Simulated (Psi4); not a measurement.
# C2 (SMILES [C]#[C]) at M06-L/aug-cc-pVTZ

What is the energy change on altering one bond length of C2 at M06-L/aug-cc-pVTZ? 

The results are computed with Psi4 1.11.

1 further run of the same task is left out (set aside as unsound or not needed).

**1. Starting point**

C2 has 2 atoms, charge 0, and is taken as a singlet. SMILES: `[C]#[C]`. Geometry: relaxed at PBE0-D4/def2-TZVP.

Bond lengths: C1–C2 1.246 Å.

**2. The energy at M06-L/aug-cc-pVTZ**

The input, job.inp:

```
memory 1600 mb

molecule m {
  0 1
  C
  C 1 r2

  r2 = 1.24616
  units angstrom
  symmetry c1
}

set basis aug-cc-pVTZ
set puream true
set e_convergence 1e-09
set d_convergence 1e-08
set scf_type pk
set dft_radial_points 99
set dft_spherical_points 590

e_tot, wfn = energy('m06-l', return_wfn=True)
oeprop(wfn, 'WIBERG_LOWDIN_INDICES', 'DIPOLE', 'MAYER_INDICES')
print_variables()
```

Command:

```console
psi4 -n 1 job.inp job.out
```

job.out:

```text
[...]
  Running in c1 symmetry.
[...]
  Nuclear repulsion =   15.287266148905440
[...]
  Multiplicity = 1
[...]
  Nalpha       = 6
  Nbeta        = 6
[...]
    Number of basis functions: 92
[...]
   @RKS iter   1:   -75.77260729100830   -3.85985e-01   5.43226e-03 ADIIS/DIIS
[...]
   @RKS iter   8:   -75.90469772330405   -1.40929e-10   9.89157e-09 DIIS
[...]
    Orbital Energies [Eh]
    ---------------------
    Doubly Occupied:
       1A    -10.150041     2A    -10.148571     3A     -0.750805
       4A     -0.388489     5A     -0.297328     6A     -0.297328
[...]
  @RKS Final Energy:   -75.90469772330405
   => Energetics <=
    Nuclear Repulsion Energy =             15.2872661489054398
    One-Electron Energy =                -131.4071785778969854
    Two-Electron Energy =                  50.7869964366083906
    DFT Exchange-Correlation Energy =     -10.5717817309209057
    Empirical Dispersion Energy =           0.0000000000000000
    VV10 Nonlocal Energy =                  0.0000000000000000
    Total Energy =                        -75.9046977233040536
[...]
 Multipole Moments:
 ------------------------------------------------------------------------------------
     Multipole            Electronic (a.u.)      Nuclear  (a.u.)        Total (a.u.)
 ------------------------------------------------------------------------------------
 L = 1.  Multiply by 2.5417464519 to convert [e a0] to [Debye]
 Dipole X            :         -0.0000000            0.0000000           -0.0000000
 Dipole Y            :         -0.0000000            0.0000000           -0.0000000
 Dipole Z            :         -0.0000044            0.0000000           -0.0000044
 Magnitude           :                                                    0.0000044
[...]
```

Wall time 17 s (1 thread of Intel Xeon Platinum 8259CL at 2.50GHz (Skylake/Cascade Lake), shared host); peak memory 0.75 GiB.

**3. The distorted shape**

The input, input.in:

```
memory 1600 mb

molecule {
  0 1
  C      0.000000     0.000000    -1.039640
  C      0.000000     0.000000     1.203460
  units angstrom
  symmetry c1
  no_reorient
  no_com
}

set puream true
set e_convergence 1e-09
set d_convergence 1e-08
set scf_type pk
set dft_radial_points 99
set dft_spherical_points 590

result, w = energy('m06-l/aug-cc-pVTZ', return_wfn=True)
oeprop(w, 'MAYER_INDICES', 'DIPOLE', 'WIBERG_LOWDIN_INDICES')
```

Command:

```console
psi4 -n 1 input.in input.out
```

input.out:

```text
[...]
  Running in c1 symmetry.
[...]
  Nuclear repulsion =    8.492880203343587
[...]
  Multiplicity = 1
[...]
  Nalpha       = 6
  Nbeta        = 6
[...]
    Number of basis functions: 92
[...]
   @RKS iter   1:   -75.69490395990388   -7.72894e-01   1.84529e-03 ADIIS/DIIS
[...]
   @RKS iter  30:   -75.71134362369699   -1.10845e-12   9.15939e-09 DIIS
[...]
    Orbital Energies [Eh]
    ---------------------
    Doubly Occupied:
       1A    -10.212875     2A    -10.212868     3A     -0.571275
       4A     -0.486992     5A     -0.240721     6A     -0.216233
[...]
  @RKS Final Energy:   -75.71134362369699
   => Energetics <=
    Nuclear Repulsion Energy =              8.4928802033435868
    One-Electron Energy =                -117.7715479427833998
    Two-Electron Energy =                  43.8593995542024828
    DFT Exchange-Correlation Energy =     -10.2920754384596602
    Empirical Dispersion Energy =           0.0000000000000000
    VV10 Nonlocal Energy =                  0.0000000000000000
    Total Energy =                        -75.7113436236969903
[...]
 Multipole Moments:
 ------------------------------------------------------------------------------------
     Multipole            Electronic (a.u.)      Nuclear  (a.u.)        Total (a.u.)
 ------------------------------------------------------------------------------------
 L = 1.  Multiply by 2.5417464519 to convert [e a0] to [Debye]
 Dipole X            :          0.0000000            0.0000000            0.0000000
 Dipole Y            :          0.0000000            0.0000000            0.0000000
 Dipole Z            :         -1.8574497            1.8574496           -0.0000001
 Magnitude           :                                                    0.0000001
[...]
```

It took 41 s on 1 thread of Intel Xeon Platinum 8259CL at 2.50GHz (Skylake/Cascade Lake), shared host; peak memory 0.74 GiB.

**4. Summary of results**

Level: M06-L/aug-cc-pVTZ.

| quantity | value |
| --- | --- |
| first shape: total energy | -75.90470 Eh |
| first shape: dipole moment | 0.00 D |
| first shape: HOMO energy | -8.09 eV |
| first shape: LUMO energy | -7.66 eV |
| first shape: HOMO–LUMO gap | 0.44 eV |
| distorted shape: total energy | -75.71134 Eh |
| distorted shape: dipole moment | 0.00 D |
| distorted shape: HOMO energy | -5.88 eV |
| distorted shape: LUMO energy | -5.46 eV |
| distorted shape: HOMO–LUMO gap | 0.42 eV |
| energy change with the C1–C2 bond stretched from 1.246 to 2.243 Å | 5.261 eV |

What this shows: One bond (distorted shape) is far stretched, which a spin-restricted single reference describes badly; a broken-symmetry solution may lie lower. With the C1–C2 bond stretched from 1.246 to 2.243 Å the energy rises by 5.26 eV (508 kJ/mol). The first shape isn't relaxed at this level, so the change isn't measured from a minimum. A restricted reference can't describe the breaking bond well at this length.
